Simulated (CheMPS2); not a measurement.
# BH2SO (SMILES O[B]S) at DMRG/ANO-RCC-MB, part 2 of 2

CheMPS2 1.8.12. Earlier steps stand in the parts before.

### 3 The singlet cation: a single-point energy at DMRG/ANO-RCC-MB

Input file prepare.py:

```python
from pyscf import ao2mo, cc, dft, gto, mcscf, mp, scf
from pyscf.tools import fcidump

mol = gto.M(atom="""
O     -2.44662841    -0.10336802    -0.82316470
B     -0.85850258     1.56015789     0.20730296
S      2.36933862     1.31184788     1.15481163
H     -1.78975961    -1.77634256    -1.14271739
H      2.81966035    -1.13119006     0.52572181
""", basis="ano-rcc-mb", unit="bohr", charge=1, verbose=3)
print("nao = %d" % (mol.nao))
mf = scf.RHF(mol)
mf.conv_tol = 1e-10
mf.max_cycle = 200
mf.kernel()
if not mf.converged:
    mf = mf.newton().run(mf.mo_coeff, mf.mo_occ)
print("reference energy = %.10f" % (mf.e_tot))
ref = mf
pt = mp.MP2(ref, frozen=7).run()
mycc = cc.CCSD(ref, frozen=7)
mycc.max_cycle = 150
mycc.kernel()
print("MP2 total energy = %.10f" % (pt.e_tot))
if mycc.converged:
    print(f"E(CCSD) = {mycc.e_tot:.10f}")
    print("E(CCSD(T)) = %.10f" % (mycc.e_tot + mycc.ccsd_t()))
    print("T1 diagnostic = %.4f" % (mycc.get_t1_diagnostic()))
ks = dft.RKS(mol, xc="b3lyp").set(conv_tol=1e-9, verbose=3).run()
if ks.converged:
    print(f"E(B3LYP) = {ks.e_tot:.8f}")
ks = dft.RKS(mol, xc="blyp").set(conv_tol=1e-9, verbose=3).run()
if ks.converged:
    print(f"E(BLYP) = {ks.e_tot:.8f}")
ks = dft.RKS(mol, xc="m062x").set(conv_tol=1e-9, verbose=3).run()
if ks.converged:
    print("E(M06-2X) = %.8f" % (ks.e_tot))
ks = dft.RKS(mol, xc="tpssh").set(conv_tol=1e-9, verbose=3).run()
if ks.converged:
    print("E(TPSSh) = %.8f" % (ks.e_tot))
cas = mcscf.CASCI(mf, 14, 16)
h1, ecore = cas.get_h1eff()
fcidump.from_integrals("FCIDUMP", h1, cas.get_h2eff(), 14, 16, nuc=ecore, ms=0)
```

Input file chemps2.input:

```
FCIDUMP = FCIDUMP
GROUP = 0
MULTIPLICITY = 1
NELECTRONS = 16
IRREP = 0
EXCITATION = 0
SWEEP_STATES = 50, 75, 100, 100
SWEEP_ENERGY_CONV = 1e-04, 1e-04, 1e-04, 1e-06
SWEEP_MAX_SWEEPS = 4, 3, 3, 6
SWEEP_NOISE_PREFAC = 0.05, 0.05, 0.005, 0.0
SWEEP_DVDSON_RTOL = 3e-04, 3e-04, 3e-04, 3e-05
NOCC = 0
NACT = 14
NVIR = 0
MOLCAS_FIEDLER = TRUE
PRINT_CORR = TRUE
TMP_FOLDER = .
```

Run with:

```
$ python prepare.py && chemps2 --file=chemps2.input
```

What it wrote:

```text
$ python prepare.py
nao = 21
converged SCF energy = -497.442622295813
reference energy = -497.4426222958
E(RMP2) = -497.550072887476  E_corr = -0.107450591663407
E(SCS-RMP2) = -497.551696360958  E_corr = -0.109074065145472
E(CCSD) = -497.569612126037  E_corr = -0.1269898302242186
MP2 total energy = -497.5500728875
E(CCSD) = -497.5696121260
CCSD(T) correction = -0.00673724036134596
E(CCSD(T)) = -497.5763493664
T1 diagnostic = 0.0269
converged SCF energy = -498.684980148995
E(B3LYP) = -498.68498015
converged SCF energy = -498.653892417622
E(BLYP) = -498.65389242
converged SCF energy = -498.62089977396
E(M06-2X) = -498.62089977
converged SCF energy = -498.682638544796
E(TPSSh) = -498.68263854

$ chemps2 --file=chemps2.input

Running chemps2 version 1.8.12 () with the following options:

   FCIDUMP            = FCIDUMP
   GROUP              = c1
   MULTIPLICITY       = 1
   NELECTRONS         = 16
   IRREP              = A
   EXCITATION         = 0
   SWEEP_STATES       = [ 50 ; 75 ; 100 ; 100 ]
   SWEEP_ENERGY_CONV  = [ 0.0001 ; 0.0001 ; 0.0001 ; 1e-06 ]
   SWEEP_MAX_SWEEPS   = [ 4 ; 3 ; 3 ; 6 ]
   SWEEP_NOISE_PREFAC = [ 0.05 ; 0.05 ; 0.005 ; 0 ]
   SWEEP_DVDSON_RTOL  = [ 0.0003 ; 0.0003 ; 0.0003 ; 3e-05 ]
   NOCC               = [ 0 ]
   NACT               = [ 14 ]
   NVIR               = [ 0 ]
   MOLCAS_2RDM        =
   MOLCAS_3RDM        =
   MOLCAS_F4RDM       =
   MOLCAS_FOCK        =
   MOLCAS_FIEDLER     = TRUE
   MOLCAS_MPS         = FALSE
   MOLCAS_STATE_AVG   = FALSE
   PRINT_CORR         = TRUE
   TMP_FOLDER         = .

CheMPS2::Hamiltonian : Reading FCIDUMP file FCIDUMP
CheMPS2::Hamiltonian : Finished reading FCIDUMP file FCIDUMP
   EdmistonRuedenberg::FiedlerGlobal : Cost function at start = 201.345165955908
   EdmistonRuedenberg::FiedlerGlobal : Cost function at end   = 99.6281270763668
   EdmistonRuedenberg::FiedlerGlobal : Reordering = [ 7, 1, 6, 11, 10, 4, 3, 9, 8, 5, 0, 13, 12, 2 ].

   CheMPS2: a spin-adapted implementation of DMRG for ab initio quantum chemistry

   Stats: nIt(DAVIDSON) = 16
Energy at sites (12, 13) is -493.055551527051
   Stats: nIt(DAVIDSON) = 13
Energy at sites (11, 12) is -494.304579946045
   Stats: nIt(DAVIDSON) = 16
Energy at sites (10, 11) is -494.882080101681
   Stats: nIt(DAVIDSON) = 13
Energy at sites (9, 10) is -495.184570312409
   Stats: nIt(DAVIDSON) = 12
Energy at sites (8, 9) is -495.423667218126
   Stats: nIt(DAVIDSON) = 12
Energy at sites (7, 8) is -495.8979547729
   Stats: nIt(DAVIDSON) = 19
Energy at sites (6, 7) is -495.991036508864
   Stats: nIt(DAVIDSON) = 14
Energy at sites (5, 6) is -496.382673508333
   Stats: nIt(DAVIDSON) = 22
Energy at sites (4, 5) is -496.904718765586
   Stats: nIt(DAVIDSON) = 13
Energy at sites (3, 4) is -497.537669678886
   Stats: nIt(DAVIDSON) = 2
Energy at sites (2, 3) is -497.537620401511
   Stats: nIt(DAVIDSON) = 1
Energy at sites (1, 2) is -497.537620401511
******************************************************************
***  Information on left sweep 0 of instruction 0:
***     Elapsed wall time        = 4.026998 seconds
***     Minimum energy           = -497.537669678886
***     Maximum discarded weight = 0
******************************************************************
   Stats: nIt(DAVIDSON) = 1
Energy at sites (0, 1) is -497.537620401511
   Stats: nIt(DAVIDSON) = 1
Energy at sites (1, 2) is -497.537620401511
   Stats: nIt(DAVIDSON) = 1
Energy at sites (2, 3) is -497.537620401511
   Stats: nIt(DAVIDSON) = 4
Energy at sites (3, 4) is -497.537669681712
   Stats: nIt(DAVIDSON) = 8
Energy at sites (4, 5) is -497.552721884577
   Stats: nIt(DAVIDSON) = 9
Energy at sites (5, 6) is -497.556699303162
   Stats: nIt(DAVIDSON) = 10
Energy at sites (6, 7) is -497.568733613164
   Stats: nIt(DAVIDSON) = 8
Energy at sites (7, 8) is -497.571149605659
   Stats: nIt(DAVIDSON) = 7
Energy at sites (8, 9) is -497.572865551698
   Stats: nIt(DAVIDSON) = 5
Energy at sites (9, 10) is -497.573051688952
   Stats: nIt(DAVIDSON) = 2
Energy at sites (10, 11) is -497.573043432682
   Stats: nIt(DAVIDSON) = 1
Energy at sites (11, 12) is -497.573043432682
******************************************************************
***  Information on right sweep 0 of instruction 0:
***     Elapsed wall time        = 1.091253 seconds
***     Minimum energy           = -497.573051688952
***     Maximum discarded weight = 8.06758116563452e-05
***     Energy difference with respect to previous leftright sweep = 497.573043432682
******************************************************************
[... 12 site updates ...]
******************************************************************
[... 2 lines left out ...]
***     Minimum energy           = -497.573907857864
***     Maximum discarded weight = 0.000121620372542255
[... 5 lines left out ...]
***     Minimum energy           = -497.574117363369
***     Maximum discarded weight = 0.000122075850741338
[... 6 lines left out ...]
***     Minimum energy           = -497.574160599228
***     Maximum discarded weight = 0.000132079785891024
[... 5 lines left out ...]
***     Minimum energy           = -497.57416532752
***     Maximum discarded weight = 0.000131558327176599
[... 7 lines left out ...]
***     Maximum discarded weight during the last sweep     = 0.000131558327176599
[... 5 lines left out ...]
***     Minimum energy           = -497.575125451978
***     Maximum discarded weight = 3.72725130210038e-05
[... 5 lines left out ...]
***     Minimum energy           = -497.57538298645
***     Maximum discarded weight = 6.2996945222537e-05
[... 6 lines left out ...]
***     Minimum energy           = -497.575445800674
***     Maximum discarded weight = 6.67350528424418e-05
[... 5 lines left out ...]
***     Minimum energy           = -497.575479562001
***     Maximum discarded weight = 6.90966178764597e-05
[... 7 lines left out ...]
***     Maximum discarded weight during the last sweep     = 6.90966178764597e-05
[... 5 lines left out ...]
***     Minimum energy           = -497.575933186578
***     Maximum discarded weight = 2.8215626643594e-05
[... 5 lines left out ...]
***     Minimum energy           = -497.576057671624
***     Maximum discarded weight = 4.14116021923422e-05
[... 6 lines left out ...]
***     Minimum energy           = -497.576076084337
***     Maximum discarded weight = 4.32185759767438e-05
[... 5 lines left out ...]
***     Minimum energy           = -497.576079803812
***     Maximum discarded weight = 4.30477572686724e-05
[... 7 lines left out ...]
***     Maximum discarded weight during the last sweep     = 4.30477572686724e-05
[... 5 lines left out ...]
***     Minimum energy           = -497.576080043425
***     Maximum discarded weight = 4.32092211663744e-05
[... 5 lines left out ...]
***     Minimum energy           = -497.576081332042
***     Maximum discarded weight = 4.32220082974389e-05
[... 6 lines left out ...]
***     Minimum energy           = -497.576081352719
***     Maximum discarded weight = 4.32706367416893e-05
[... 5 lines left out ...]
***     Minimum energy           = -497.576081643577
***     Maximum discarded weight = 4.32680846870322e-05
[... 6 lines left out ...]
***     Minimum energy encountered during the last sweep   = -497.576081643577
***     Maximum discarded weight during the last sweep     = 4.32680846870322e-05
******************************************************************
********************************************
***  2-RDM and Correlations calculation  ***
********************************************
   N(N-1)                     = 240
   Double trace of DMRG 2-RDM = 240
   Econst + 0.5 * trace(2DM-A * Ham) = -497.575959076663
   NOON of irrep A = [ 1.99537456033906 , 1.99065732907902 , 1.98018276174852 , 1.97628805248997 , 1.97220886322588 , 1.96810754033891 , 1.96770283338947 , 1.95583501398549 , 0.0552840855200761 , 0.0424636618927792 , 0.0345698181411853 , 0.0248022013736986 , 0.0208616197397784 , 0.0156616587361987 ].
   Single-orbital entropies (Hamiltonian index order is used!) = [ 0.0619550875355278 , 0.0502748872171942 , 0.132282244748032 , 0.143734989688709 , 0.18603512301279 , 0.160277333926117 , 0.144910488851655 , 0.12694622072771 , 0.202336466884403 , 0.248991938446561 , 0.159718567039199 , 0.120628896218392 , 0.1020507537238 , 0.111707197121353 ].
   Idistance(0) = 1.34911517209221
   Idistance(1) = 4.40358039170623
   Idistance(2) = 20.9124220456646
***************************************************
***  Timing information 2-RDM and Correlations  ***
***************************************************
***     Elapsed wall time        = 0.310679 seconds
***************************************************
--------------------------------------------------------
Spin correlation function = 4 * ( < S_i^z S_j^z > - < S_i^z > * < S_j^z > )
Hamiltonian index order is used!

   Columns 1 to 8

    0.008182   -0.000027   -0.002173   -0.000748   -0.000508   -0.001516   -0.000272   -0.000110
   -0.000027    0.005985   -0.000147   -0.000610   -0.001277   -0.000128   -0.001338   -0.001042
   -0.002173   -0.000147    0.017090   -0.001660   -0.001006   -0.002394   -0.000474   -0.000222
[... 10 lines of this table left out ...]
    0.000470   -0.000002   -0.008784    0.000077   -0.000691    0.001079   -0.000719    0.000039

   Columns 9 to 14

   -0.000485    0.000793   -0.000231   -0.000076   -0.003299    0.000470
   -0.000601    0.000442    0.000004   -0.001249   -0.000010   -0.000002
   -0.001187    0.001549   -0.000839   -0.000032    0.000278   -0.008784
[... 10 lines of this table left out ...]
   -0.001113   -0.001720   -0.001017   -0.000354   -0.002701    0.015438

--------------------------------------------------------
Spin-flip correlation function = < S_i^+ S_j^- > + < S_i^- S_j^+ >
Hamiltonian index order is used!

   Columns 1 to 8

    0.008182   -0.000027   -0.002173   -0.000748   -0.000508   -0.001516   -0.000272   -0.000110
   -0.000027    0.005985   -0.000147   -0.000610   -0.001277   -0.000128   -0.001338   -0.001042
   -0.002173   -0.000147    0.017090   -0.001660   -0.001006   -0.002394   -0.000474   -0.000222
[... 10 lines of this table left out ...]
    0.000470   -0.000002   -0.008784    0.000077   -0.000691    0.001079   -0.000719    0.000039

   Columns 9 to 14

   -0.000485    0.000793   -0.000231   -0.000076   -0.003299    0.000470
   -0.000601    0.000442    0.000004   -0.001249   -0.000010   -0.000002
   -0.001187    0.001549   -0.000839   -0.000032    0.000278   -0.008784
[... 10 lines of this table left out ...]
   -0.001113   -0.001720   -0.001017   -0.000354   -0.002701    0.015438

--------------------------------------------------------
Density correlation function = < n_i n_j > - < n_i > * < n_j >
Hamiltonian index order is used!

   Columns 1 to 8

    0.012608    0.000026    0.003329    0.001153    0.000656    0.002290    0.000324    0.000269
    0.000026    0.010869    0.000219    0.000840    0.001525    0.000140    0.001271    0.001504
    0.003329    0.000219    0.038260    0.003667    0.002343    0.005534    0.001009    0.000848
[... 10 lines of this table left out ...]
   -0.004428   -0.000327   -0.021997   -0.004341   -0.003725   -0.005354   -0.002058   -0.000559

   Columns 9 to 14

   -0.001793   -0.002761   -0.001522   -0.000294   -0.009856   -0.004428
   -0.003379   -0.001983   -0.003098   -0.007092   -0.000514   -0.000327
   -0.008700   -0.007519   -0.003426   -0.001892   -0.011672   -0.021997
[... 10 lines of this table left out ...]
    0.003214    0.005483    0.001817    0.000905    0.003766    0.027604

--------------------------------------------------------
Singlet diradical correlation function = < d_i,up d_j,down > + < d_i,down d_j,up > - < d_i,up > * < d_j,down > - < d_i,down > * < d_j,up >
Hamiltonian index order is used!

   Columns 1 to 8

   -0.000033    0.000028    0.002668    0.000937    0.000579    0.001866    0.000302    0.000192
    0.000028   -0.000018    0.000183    0.000718    0.001399    0.000138    0.001325    0.001247
    0.002668    0.000183   -0.000146    0.002605    0.001629    0.003813    0.000725    0.000509
[... 10 lines of this table left out ...]
    0.001289    0.000119    0.009650    0.001506    0.001710    0.001783    0.001081    0.000244

   Columns 9 to 14

    0.000897    0.000798    0.000609    0.000167    0.004035    0.001289
    0.001133    0.000558    0.000986    0.002144    0.000195    0.000119
    0.002758    0.002114    0.001505    0.000542    0.001695    0.009650
[... 10 lines of this table left out ...]
    0.002109    0.003348    0.001385    0.000611    0.003131   -0.000119

--------------------------------------------------------
Two-orbital mutual information = 0.5 * ( s1(i) + s1(j) - s2(i,j) ) * ( 1 - delta(i,j) )
Hamiltonian index order is used!

   Columns 1 to 8

    0           0.000059    0.005922    0.001994    0.000952    0.002995    0.000510    0.000143
    0.000059    0           0.000206    0.001166    0.002729    0.000111    0.004959    0.002204
    0.005922    0.000206    0           0.004717    0.002157    0.006666    0.000590    0.000431
[... 10 lines of this table left out ...]
    0.005697    0.000149    0.039743    0.003692    0.002780    0.005534    0.001676    0.000187

   Columns 9 to 14

    0.001333    0.002416    0.000927    0.000105    0.016424    0.005697
    0.003116    0.001542    0.003657    0.010206    0.000294    0.000149
    0.007192    0.006512    0.002097    0.000894    0.012777    0.039743
[... 10 lines of this table left out ...]
    0.002997    0.004918    0.001863    0.000705    0.007250    0

--------------------------------------------------------
```

Wall time 30 s (1 thread of Intel Xeon 6975P-C (Granite Rapids), shared host); peak memory 0.21 GiB.

### 4 What came out

This closing draws on all 2 parts.

At DMRG/ANO-RCC-MB, 7 core orbitals frozen:

| quantity | value |
| --- | --- |
| run 1, DMRG/ANO-RCC-MB: total energy | -497.90882 Eh |
| singlet cation: total energy | -497.57608 Eh |
| singlet cation: T1 diagnostic of the CCSD step | 0.027 |
| vertical ionisation energy (to the singlet cation) | 9.054 eV |

Removing an electron at fixed nuclei costs 9.05 eV (874 kJ/mol). Only the singlet of the ionised species was computed; a triplet could lie lower. In a minimal basis such a difference can be off by several eV, whatever the method. The basis (run 1, DMRG/ANO-RCC-MB) was made for a relativistic Hamiltonian, but the run is non-relativistic. The T1 diagnostic (singlet cation) of 0.027 is above the customary mark for such species, so a single reference may not serve. The basis (singlet cation) was made for a relativistic Hamiltonian, but the run is non-relativistic.
